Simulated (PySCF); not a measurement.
Nuclear quadrupole coupling in `C=C1CC(=O)O1`

Species: C4H4O2.
Structure used (PBE0-D3(BJ)/def2-SVP), in Å, numbered top down from 1:
```
atom  x, y, z in Å
C1     1.654   -0.430    0.526
C2     0.438    0.004    0.236
C3    -0.724   -0.341   -0.653
C4    -1.332    0.889    0.010
O5    -2.331    1.518   -0.015
O6    -0.210    1.112    0.781
H7     2.268    0.090    1.262
H8     2.050   -1.315    0.027
H9    -0.563   -0.243   -1.736
H10   -1.250   -1.283   -0.436
```

Field gradients from the PBE0/pcSseg-1 density (PySCF, non-relativistic), principal values in atomic units, ordered |Vxx| ≤ |Vyy| ≤ |Vzz|:

```tsv
atom	Vxx	Vyy	Vzz
O5	0.5117	0.9705	-1.4822
O6	-0.4531	-0.9559	1.4090
```

Find the asymmetry η = (Vxx − Vyy)/Vzz and the couplings χ = eQV/h (234.96 MHz × Q in barn × V in au), with Q(17O) = −0.0256 b.

```
atom                 environment  nucleus     η  χzz (MHz)  χxx (MHz)  χyy (MHz)
  O5       ester carbonyl oxygen      17O  0.31       8.92      -3.08      -5.84
  O6  ester single-bonded oxygen      17O  0.36      -8.48       2.73       5.75
```

The tensor is traceless: Vxx + Vyy + Vzz = 0.

What is Vzz at O6 in SI units (1 au = 9.71736 × 10²¹ V/m²)?

1.4090 au = 13.691 × 10²¹ V/m².

And the gradient at the other heavy atoms, for which no coupling is worked out here?

| atom | environment | Vzz (au) | η |
| --- | --- | --- | --- |
| C1 | terminal =CH2 carbon | 0.162 | 0.23 |
| C2 | vinylic carbon bearing oxygen | -0.362 | 0.49 |
| C3 | sp3 carbon next to a carbonyl | 0.104 | 0.52 |
| C4 | ester carbonyl carbon | -0.397 | 0.84 |

What couplings would deuterons (Q(2H) = 0.00286 b) have in place of the hydrogens, at this geometry?

```tsv
atom	bonded to	bond length (Å)	Vzz (au)	η	χzz (kHz)
H7	C1	1.091	0.3106	0.07	209
H8	C1	1.090	0.3132	0.08	210
H9	C3	1.100	0.2908	0.00	195
H10	C3	1.100	0.2908	0.00	195
```

Isolated species at its PBE0-D3(BJ)/def2-SVP geometry, gas phase. These gradients aren't converged with respect to the basis.

These values come from a run that also computed NMR shieldings. Time: 8.9 s of wall time. Hardware: one thread of an Arm Neoverse V1, on a shared host.
